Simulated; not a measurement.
A run for the program: U-B3LYP/cc-pV(T+d)Z on SiH, 2S+1 = 2, a point of a bond scan (R = 6.118 Å). Files ending in .json are basis or fitting sets from the Basis Set Exchange.

Input:
```yaml
crystal:
  periodic: [false, false, false]
  atoms:
    - {symbol: Si, position_ang: [-0.00000000, -0.00000000, -0.10197149]}
    - {symbol: H, position_ang: [0.00000000, 0.00000000, 6.01631787]}
basis:
  gaussian:
    orbitals: cc-pV_T+d_Z.json
hamiltonian:
  xc: {name: B3LYP}
magnetization: {spin_polarized: true, initial_magnetization: 1}
```

Output:

```
WARN dft: RAYON_NUM_THREADS=1 ignored (pool sized by the plan → 1); use --threads N
Functional definition: B3LYP
integrals: 0.01 GiB planned
377 factors; their error is unknown
mean field: 0.11 GiB planned
mean field evaluation 1: about -7881.2414 eV, gradient 1.2e1 eV
mean field evaluation 2: about -7872.8853 eV, gradient 2.0e1 eV
mean field evaluation 4: about -7880.3906 eV, gradient 1.4e1 eV
mean field evaluation 8: about -7887.2902 eV, gradient 2.6e0 eV
mean field evaluation 16: about -7888.3397 eV, gradient 5.6e-5 eV
mean field evaluation 32: about -7888.5406 eV, gradient 4.0e-5 eV
mean field evaluation 64: about -7888.3387 eV, gradient 9.0e-2 eV
mean field evaluation 96: about -7888.5066 eV, gradient 1.8e0 eV
mean field -7888.54059135 eV, -289.8985196874 hartree, gradient 2.0e-6 eV, S^2 1.753874; 10 other end points of the search recorded, 0 dependent functions left out
reference -7888.54082587 eV, -289.8985283057 hartree; 8, 7 occupied and 45, 46 virtual orbitals, 377 factors
Total energy: -7888.54082587 eV, -289.8985283057 hartree
```

The calculation finished and met its thresholds. Its determinant has ⟨S²⟩ = 1.75, a mixture of spin states.

Cost: about 5 core-seconds (a rough figure).
